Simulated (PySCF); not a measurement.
Compound: C5H7N.
Atom-mapped SMILES: `[CH3:1][n:2]1[cH:3][cH:4][cH:5][cH:6]1` (hydrogens: H7, H8, H9 on C1; H10 on C3; H11 on C4; H12 on C5; H13 on C6)

Computed with PySCF 2.14.0, PBE0-D3(BJ)/def2-SVP geometry optimisation, gas phase.

What internal coordinates does the optimisation give?

```json
{"bond": "C1–N2", "length (pm)": "143.9"}
{"bond": "N2–C3, N2–C6", "length (pm)": "136.8"}
{"bond": "C3–C4, C5–C6", "length (pm)": "137.9"}
{"bond": "C4–C5", "length (pm)": "142.0"}
{"bond": "C1–H7, C1–H8, C1–H9", "length (pm)": "110.0"}
{"bond": "C3–H10, C6–H13", "length (pm)": "108.8"}
{"bond": "C4–H11, C5–H12", "length (pm)": "108.8"}
```

Bonds in one row agree within 1 pm and their mean is given. A selection of angles:
```json
{"angle": "N2–C1–H7", "degrees": "109.8"}
{"angle": "N2–C1–H8", "degrees": "111.9"}
{"angle": "H7–C1–H8", "degrees": "108.5"}
{"angle": "H7–C1–H9", "degrees": "108.0"}
{"angle": "C1–N2–C3", "degrees": "125.4"}
{"angle": "C3–N2–C6", "degrees": "109.1"}
{"angle": "N2–C3–C4", "degrees": "108.4"}
{"angle": "N2–C3–H10", "degrees": "120.8"}
{"angle": "C4–C3–H10", "degrees": "130.8"}
{"angle": "C3–C4–C5", "degrees": "107.0"}
{"angle": "C3–C4–H11", "degrees": "125.9"}
{"angle": "C5–C4–H11", "degrees": "127.1"}
```

The 6 heavy atoms lie in one plane (0.019 Å rms). The 5-membered ring N2–C3–C4–C5–C6 has internal angles of 107.0° to 109.1°; it is planar, 0.00 Å rms from its mean plane, widest ring torsion 0°. The C–N distances run from 1.368 Å (N2–C6, aromatic) to 1.439 Å (C1–N2, drawn single), a spread of 0.071 Å. N2 (pyrrole-type nitrogen) is planar (angles 125.4°, 125.4° and 109.1°, sum 359.8°, 0.03 Å off the plane of its three neighbours). The C–C distances run from 1.379 Å (C3–C4, aromatic) to 1.420 Å (C4–C5, aromatic), a spread of 0.041 Å.

Point group: Cs (tolerance 0.08 Å). Stationary, but not proved a minimum.

Cost: the PBE0-D3(BJ)/def2-SVP geometry optimisation behind this (13 atoms in its input) took 23 s of wall time on one thread of Arm Neoverse V1, with a peak memory of 0.52 GiB. The host was shared, so the time is rough.
